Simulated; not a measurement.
## Chalcopyrite AgInSe2: smallest direct gap on the k points sampled by level of theory

No measured value is used here.

| level (code) | value (eV) | cell (Å³/atom) |
|---|---|---|
| r²SCAN | [?] | 28.08 |
| r²SCAN+rVV10 | 0.36 | 27.59 |
| HSE06 | 0.95 | 28.27 |
| PBE0 | 1.43 | 27.29 |
| r²SCAN0 | 1.70 | 27.29 |

Problem. What belongs in the gaps?

Solution. 
- r²SCAN, value (eV): 0.39

Computed values are for a static lattice. Spin–orbit coupling is included only where a level's name says +SOC; with heavier elements it mostly lowers gaps and can invert bands.  HSE06: the relaxation could not lower the start's symmetry, so the cell can be a saddle point above a distorted one. Values are at the level's own equilibrium cell; PBE0 at the PBEsol cell; r²SCAN0 at the PBEsol cell. Cutoffs and k meshes differ between the levels. The program's density-functional and Hartree–Fock values are scalar-relativistic unless marked +SOC, with PAW data made under PBE.
